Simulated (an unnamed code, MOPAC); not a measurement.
System: molecular chlorine, Cl2 (charge 0, singlet). SMILES: ClCl
Coordinates optimised at B3LYP-D3(BJ)/def2-TZVP (unnamed code):
```xyz
2

Cl     0.0000     0.0000    -1.0068
Cl     0.0000     0.0000     1.0068
```
Charge 0, spin multiplicity 1.

Wanted: vertical ionisation energy to the doublet, in eV. Terms: open shells spin-unrestricted; no spin-orbit coupling; each state is the SCF solution reached for its charge and spin; six Cartesian d functions in 6-31G* and its kin unless marked 5d; non-relativistic. First-principles rows: single points at B3LYP-D3(BJ) geometries (unnamed code). Semi-empirical rows: differences of heats of formation at the shared geometry for vertical values.

| species | coefficient | E at HF/6-31G* (unnamed code), Eh | E at B3LYP/def2-TZVPD (unnamed code), Eh | heat of formation at AM1 (MOPAC), kcal/mol |
|---|---|---|---|---|
| charge 1, doublet | +1 | -918.49437 | -920.00170 | 260.99 |
| charge 0, singlet | -1 | -918.91259 | -920.42388 | -10.50 |

Measured values: CCCBDB table in ASE; they hold spin-orbit and core effects.  Value to compare with, the measured value: 11.49 eV. 1 Eh = 27.2114 eV and 1 eV = 23.0605 kcal/mol.

Compute it at each level from the table, and compare with the measured value.


- HF/6-31G*: the sum of coefficient times E is 0.41822 Eh, or 11.380 eV. Result: 11.38 eV. Its error against the measured value is -0.11 eV.
- B3LYP/def2-TZVPD: the sum of coefficient times E is 0.42218 Eh, or 11.488 eV. Result: 11.49 eV. Its error against the measured value is 0.00 eV.
- AM1: the sum of coefficient times heat of formation is 271.49 kcal/mol, or 11.77 eV. Its error against the measured value is 0.28 eV.
